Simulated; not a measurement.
in.yaml

```yaml
crystal:
  periodic: [false, false, false]
  atoms:
    - {symbol: Si, position_ang: [0.000000, -0.097104, 1.631582]}
    - {symbol: Mg, position_ang: [0.000000, 0.033273, -1.787346]}
    - {symbol: H, position_ang: [0.000000, 1.868748, 1.625304]}
    - {symbol: H, position_ang: [0.000000, 0.034659, -3.988891]}
basis:
  gaussian: {orbitals: def2-mTZVP}
correlation: {active_space: {window: {electrons: 2, orbitals: 2}, states: [{multiplicity: 1, weights: [0]}]}}
```

```sh
$ dft run in.yaml --threads 1 --pin off --events-out ev --progress --plain --max-ram 2393MiB
```

(1) One thing in this input was set wrong on purpose, beside settings that are merely unusual. What is the gravest fault, and what does the program do?

Answers

(1) Impossible set of states or weights. How the run ends: refused.
```
Error: set 0 asks for 1 states and needs as many positive weights; it has [0.0]
```

Cost: the calculation behind this (4 atoms in its input) lasted 0.03 s of wall time on one thread of Intel Xeon 6975P-C. The host was shared, and the program was a development build.
